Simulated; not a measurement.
Li$_{2}$, closed-shell singlet (the spin of the measured ground state), most abundant isotopes (7.0160 and 7.0160 u). Constants from fifth-degree fits in 1/R to seven points on the lowest solution found; no spin–orbit coupling, no relativity up to Kr; ω_e x_e and α_e move by some per cent with the fit.

Cores are frozen in the correlated methods. CBS: X⁻³ extrapolation of the correlation energy, Hartree–Fock from the larger set.

Codes used: the program. Values without a source in brackets are computed.

At CCSD(T)/CBS(aug-cc-pVQZ, aug-cc-pV5Z): B₀ = 0.65653 cm⁻¹, fundamental 342 cm⁻¹.

**Question.** Taking the state as ¹Σ, work out the ideal-gas entropy and heat capacity at 298.15 K and 1 bar (rigid rotor, harmonic oscillator at the fundamental, no nuclear spin).

**Answer.** 
Translation: S = R(1.5 ln M + 2.5 ln T − 1.1517) with M = 14.032 u gives 141.80 J/(mol K). Rotation: q = kT/(σhcB₀) = 157.8 with σ = 2 and hc/k = 1.43878 cm K, S = R(ln q + 1) = 50.40. Vibration: u = hcν/kT = 1.649, S = R(u/(eᵘ − 1) − ln(1 − e⁻ᵘ)) = 5.04. Sum S° = 197.2 J/(mol K). C_p = 7R/2 + R u² eᵘ/(eᵘ − 1)² = 35.76 J/(mol K).

Doubts at one or more of the structures used: a restricted determinant that unrestricted orbitals would lower (CCSD(T)/CBS(aug-cc-pVQZ, aug-cc-pV5Z)).
